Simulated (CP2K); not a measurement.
# PM6 run of CH2BN (SMILES BC#N)

Aim: the energy change on altering one bond length of CH2BN at PM6, from 2 runs. 

Program for the calculation: CP2K 2026.2.

1 further run of the same task is left out (it didn't finish). Runs told in other sessions of the task aren't counted.

## Step 1: Starting point

CH2BN has 5 atoms, charge 0, and is taken as a singlet. As SMILES, `BC#N`. The shape is that of a PBE0-D4/def2-TZVP optimisation.

Bond lengths: B1–C2 1.522 Å, C2–N3 1.154 Å, B1–H4 1.189 Å, B1–H5 1.189 Å. Angles: B1–C2–N3 180.0°, C2–B1–H4 118.9°, C2–B1–H5 118.9°, H4–B1–H5 122.2°.

## Step 2: The energy at PM6

Input file qs.inp:

```
&FORCE_EVAL
   METHOD QUICKSTEP
   &DFT
      CHARGE 0
      MULTIPLICITY 1
      &QS
         METHOD PM6
         EPS_DEFAULT 1.0E-10
         &SE
            &COULOMB
               CUTOFF [angstrom] 50
               RC_RANGE [angstrom] 0
            &END COULOMB
            &EXCHANGE
               CUTOFF [angstrom] 50
               RC_RANGE [angstrom] 0
            &END EXCHANGE
         &END SE
      &END QS
      &POISSON
         PERIODIC NONE
         POISSON_SOLVER ANALYTIC
      &END POISSON
      &SCF
         SCF_GUESS ATOMIC
         EPS_SCF 1.0E-07
         MAX_SCF 100
         ADDED_MOS 4
         &DIAGONALIZATION
            ALGORITHM STANDARD
         &END DIAGONALIZATION
         &MIXING
            METHOD DIRECT_P_MIXING
            ALPHA 0.4
         &END MIXING
      &END SCF
      &PRINT
         &MOMENTS
            PERIODIC F
            REFERENCE COM
            MAX_MOMENT 1
         &END MOMENTS
         &MO ON
            ENERGIES T
            OCCUPATION_NUMBERS T
            NDIGITS 6
            &EACH
               QS_SCF 0
            &END EACH
            ADD_LAST NUMERIC
         &END MO
         &HIRSHFELD OFF
         &END HIRSHFELD
      &END PRINT
   &END DFT
   &SUBSYS
      &CELL
         ABC [angstrom] 11.5 13.1 12.5
         PERIODIC NONE
      &END CELL
      &COORD
         B     -0.219200     0.441300    -0.341900
         C      0.352700    -0.696700     0.490700
         N      0.786500    -1.559600     1.122200
         H     -0.744300     0.187400    -1.377600
         H     -0.125900     1.554000     0.065300
      &END COORD
      &TOPOLOGY
         &CENTER_COORDINATES
         &END CENTER_COORDINATES
      &END TOPOLOGY
   &END SUBSYS
&END FORCE_EVAL
&GLOBAL
   PROJECT_NAME qs
   RUN_TYPE ENERGY
   PRINT_LEVEL MEDIUM
&END GLOBAL
```

On the command line:

```bash
$ OMP_NUM_THREADS=1 cp2k.psmp -i qs.inp -o qs.out
```

Standard output:

```text
CP2K| version string:                                       CP2K version 2026.2
[...]
 GLOBAL| Method name                                                        CP2K
[...]
 GLOBAL| Run type                                                         ENERGY
[...]
                             - Atoms:                                          5
[...]
                             - Spherical basis functions:                     14
[...]
 Number of electrons:                                                         14
[...]
     1 P_Mix/Diag. 0.40E+00    0.0     0.73474062       -10.3526784094 -1.04E+01
[...]
    17 DIIS/Diag.  0.59E-07    0.0     0.00000008       -14.0650955846 -1.74E-13
  *** SCF run converged in    17 steps ***
  Core-core repulsion energy [eV]:                            496.14283976841449
  Core Hamiltonian energy [eV]:                              -591.88062686022067
  Two-electron integral energy [eV]:                         -573.98585568249803
  Electronic energy [eV]:                                    -878.87355470146963
  Total energy [eV]:                                         -382.73071493305520
  Atomic reference energy [eV]:                               384.89748031635446
  Heat of formation [kcal/mol]:                                49.96680072093593
[...]
 SE_DIPOLE| Moment [Debye]          1.13087517      -2.25014270       1.64646021
 SE_DIPOLE| Derivative [a.u.]       0.00000000       0.00000000       0.00000000
 ENERGY| Total FORCE_EVAL ( QS ) energy [hartree]            -14.065095584649594
[...]
```

Wall time 0.26 s (1 thread of Arm Neoverse V1, shared host).

## Step 3: The distorted shape

Input file calc.inp:

```
&GLOBAL
 PROJECT_NAME calc
 RUN_TYPE ENERGY
 PRINT_LEVEL MEDIUM
&END GLOBAL

&FORCE_EVAL
 METHOD QUICKSTEP
 &DFT
  CHARGE 0
  MULTIPLICITY 1
  # Quickstep
  &QS
   METHOD PM6
   EPS_DEFAULT 1.0E-10
   &SE
    &COULOMB
     CUTOFF [angstrom] 50
     RC_RANGE [angstrom] 0
    &END COULOMB
    &EXCHANGE
     CUTOFF [angstrom] 50
     RC_RANGE [angstrom] 0
    &END EXCHANGE
   &END SE
  &END QS
  &POISSON
   PERIODIC NONE
   POISSON_SOLVER ANALYTIC
  &END POISSON
  &SCF
   SCF_GUESS ATOMIC
   EPS_SCF 1.0E-07
   MAX_SCF 100
   ADDED_MOS 4
   &DIAGONALIZATION
    ALGORITHM STANDARD
   &END DIAGONALIZATION
   &MIXING
    METHOD DIRECT_P_MIXING
    ALPHA 0.4
   &END MIXING
  &END SCF
  &PRINT
   &MOMENTS
    PERIODIC F
    REFERENCE COM
    MAX_MOMENT 1
   &END MOMENTS
   &MO ON
    ENERGIES T
    OCCUPATION_NUMBERS T
    NDIGITS 6
    &EACH
     QS_SCF 0
    &END EACH
    ADD_LAST NUMERIC
   &END MO
   &HIRSHFELD OFF
   &END HIRSHFELD
  &END PRINT
 &END DFT
 &SUBSYS
  # vacuum box
  &CELL
   ABC [angstrom] 12.2 13.1 13.7
   PERIODIC NONE
  &END CELL
  &COORD
   B      0.410915     0.745977     0.900929
   C      0.982815    -0.392023     1.733529
   N      1.416615    -1.254923     2.365029
   H     -0.744300     0.187400    -1.377600
   H      0.504215     1.858677     1.308129
  &END COORD
  &TOPOLOGY
   &CENTER_COORDINATES
   &END CENTER_COORDINATES
  &END TOPOLOGY
 &END SUBSYS
&END FORCE_EVAL
```

On the command line:

```bash
$ OMP_NUM_THREADS=1 cp2k.psmp -i calc.inp > calc.out 2>&1
```

Standard output:

```text
CP2K| version string:                                       CP2K version 2026.2
[...]
 GLOBAL| Method name                                                        CP2K
[...]
 GLOBAL| Run type                                                         ENERGY
[...]
                             - Atoms:                                          5
[...]
                             - Spherical basis functions:                     14
[...]
 Number of electrons:                                                         14
[...]
     1 P_Mix/Diag. 0.40E+00    0.0     0.78142246       -10.4583157704 -1.05E+01
[...]
    17 DIIS/Diag.  0.64E-07    0.0     0.00000008       -13.8462121816 -1.42E-13
  *** SCF run converged in    17 steps ***
  Core-core repulsion energy [eV]:                            470.08730273622200
  Core Hamiltonian energy [eV]:                              -586.59049270881985
  Two-electron integral energy [eV]:                         -520.54280931831795
  Electronic energy [eV]:                                    -846.86189736797883
  Total energy [eV]:                                         -376.77459463175683
  Atomic reference energy [eV]:                               384.89748031635446
  Heat of formation [kcal/mol]:                               187.31820870389853
[...]
 SE_DIPOLE| Moment [Debye]          1.52092950      -2.22211021       2.38211681
 SE_DIPOLE| Derivative [a.u.]       0.00000000       0.00000000       0.00000000
 ENERGY| Total FORCE_EVAL ( QS ) energy [hartree]            -13.846212181560070
[...]
```

Run time: 0.28 s. Hardware: 1 thread of Arm Neoverse V1, shared host.

## Step 4: Summary of results

Level: PM6.

```
                                                         quantity           value
                                        first shape: total energy    -14.06510 Eh
                                       first shape: dipole moment          3.01 D
                                         first shape: HOMO energy       -11.94 eV
                                         first shape: LUMO energy        -1.25 eV
                                       first shape: HOMO–LUMO gap        10.69 eV
                                   first shape: heat of formation   50.0 kcal/mol
                                    distorted shape: total energy    -13.84621 Eh
                                   distorted shape: dipole moment          3.60 D
                                     distorted shape: HOMO energy        -8.00 eV
                                     distorted shape: LUMO energy        -1.49 eV
                                   distorted shape: HOMO–LUMO gap         6.51 eV
                               distorted shape: heat of formation  187.3 kcal/mol
energy change with the B1–H4 bond stretched from 1.189 to 2.615 Å        5.956 eV
```

With the B1–H4 bond stretched from 1.189 to 2.615 Å the energy rises by 5.96 eV (575 kJ/mol). The first shape isn't relaxed at this level, so the change isn't measured from a minimum. A restricted reference can't describe the breaking bond well at this length.
